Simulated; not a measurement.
All values below come from frozen-core CCSD(T)/cc-pVTZ // PBE0-D4/def2-TZVP. The geometry is that of the parent before the electron was removed.

Input:
```yaml
crystal:
  periodic: [false, false, false]
  atoms:
    - { symbol: C, position_ang: [-0.567885, 0.00794, -0.011888] }
    - { symbol: N, position_ang: [0.855425, 0.041438, -0.302109] }
    - { symbol: H, position_ang: [-0.830438, -0.165174, 1.042082] }
    - { symbol: H, position_ang: [-1.039979, -0.777895, -0.605901] }
    - { symbol: H, position_ang: [-1.021819, 0.953516, -0.316995] }
    - { symbol: H, position_ang: [1.310748, 0.77104, 0.231054] }
    - { symbol: H, position_ang: [1.293947, -0.830866, -0.036242] }
basis:
  gaussian: { orbitals: cc-pVTZ }
correlation:
  method: ccsd_t
total_charge: 1
magnetization:
  spin_polarized: true
  initial_magnetization: 1
```

Output:

```
WARN dft: RAYON_NUM_THREADS=2 ignored (pool sized by the plan → 2); use --threads N
Functional definition: HF
726 factors; integrals over basis functions are off by at most 1.1e-3 eV
mean field evaluation 1: about -2579.7745 eV, gradient 2.6e1 eV
mean field evaluation 2: about -2579.7759 eV, gradient 2.6e1 eV
mean field evaluation 4: about -2583.3639 eV, gradient 3.3e0 eV
mean field evaluation 8: about -2583.6549 eV, gradient 2.7e-1 eV
mean field evaluation 16: about -2583.5727 eV, gradient 1.8e0 eV
mean field evaluation 32: about -2579.2755 eV, gradient 4.2e-1 eV
mean field -2583.65657590 eV, -94.9476278989 hartree, gradient 2.5e-6 eV, S^2 0.761457; 0 other end points of the search recorded, 0 dependent functions left out
2 core orbitals not correlated
reference -2583.65657590 eV, -94.9476278989 hartree; 7, 6 occupied and 121, 122 virtual orbitals, 726 factors
second order -9.55749837 eV of doubles, -0.00000000 eV of singles
cycle   1  -10.10791052 eV  change   -5.5e-1 eV  update   6.4e-2
cycle   2  -10.37723196 eV  change   -2.7e-1 eV  update   2.2e-2
cycle   3  -10.42904200 eV  change   -5.2e-2 eV  update   1.7e-2
cycle   4  -10.43169534 eV  change   -2.7e-3 eV  update   9.6e-3
cycle   5  -10.43559796 eV  change   -3.9e-3 eV  update   4.5e-3
cycle   6  -10.43601090 eV  change   -4.1e-4 eV  update   1.4e-3
cycle   7  -10.43587280 eV  change    1.4e-4 eV  update   5.5e-4
cycle   8  -10.43592345 eV  change   -5.1e-5 eV  update   2.2e-4
cycle   9  -10.43586978 eV  change    5.4e-5 eV  update   1.1e-4
cycle  10  -10.43591309 eV  change   -4.3e-5 eV  update   4.8e-5
cycle  11  -10.43590945 eV  change    3.6e-6 eV  update   2.0e-5
cycle  12  -10.43590093 eV  change    8.5e-6 eV  update   6.2e-6
perturbative correction -0.34082258 eV, -0.0125249987 hartree
Total energy: -2594.43329940 eV, -95.3436651830 hartree
```

Cost: roughly 17 core-seconds.
